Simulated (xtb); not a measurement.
xtb input:

```bash
xtb mol.xyz --gfn 1 --sp --chrg 0 --uhf 0
```
mol.xyz:
```
1

Mg     0.00000000     0.00000000     0.00000000
```

Q: What final total energy does it print?

A: -0.73285 Eh (GFN1-xTB).
